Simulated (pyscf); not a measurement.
NH₂• (SMILES [NH2]) + HF (SMILES F) → NH₃ (SMILES N) + F• (SMILES [F]), a hydrogen abstraction (doublet surface; F–H broken, H–N formed). PySCF, gas phase, ωB97X-D3(BJ)/def2-SVP geometries. MP2 and CC: frozen core, UHF for open shells. ΔMP2 is the change of the MP2 total energy from the triple- to the quadruple-zeta basis. Energies in kcal/mol from the separated reactants.

Small-basis levels: PySCF, no dispersion term, spherical d functions. Open shells are spin-unrestricted. 

Question: In single points BP86/6-31G* puts the saddle at -9.5 kcal/mol and the reaction energy at +20.3 kcal/mol. Should these be trusted to within a few kcal/mol? Compare with CCSD(T)/def2-TZVPP + ΔMP2(QZVPP).

Answer: CCSD(T)/def2-TZVPP + ΔMP2(QZVPP) gives ΔE‡ = 16.8 kcal/mol and ΔE = +25.8 kcal/mol. BP86/6-31G* lies 26.3 kcal/mol under it in the barrier and 5.4 kcal/mol under it in the reaction energy, so on this step it does not hold to within 3.0 kcal/mol. CCSD(T)/def2-TZVPP + ΔMP2(QZVPP) has limits of its own. On the reactant side the descent ends in a bound adduct, 10.7 kcal/mol under the separated species and 18.6 kcal/mol under the saddle at ωB97X-D3(BJ)/def2-TZVP. On the product side the descent ends in a bound adduct, 17.0 kcal/mol under the separated species and 2.0 kcal/mol under the saddle at ωB97X-D3(BJ)/def2-TZVP. At CCSD(T) the saddle lies under the separated products, which points to a path from their complex (located at ωB97X-D3(BJ) alone), and parting the products costs more than the saddle. At ωB97X-D3(BJ) the barrier from the zero used here is 7.9 kcal/mol. This is the saddle that the search found; another between the same sides may lie lower. The angle at the transferred H is 118°, a strongly bent saddle. The CCSD(T) − MP2 part came from the unnamed code, without density fitting, on the same reference. An open-shell T1 diagnostic exceeds 0.045. Left out: the spin-orbit lowering of F.
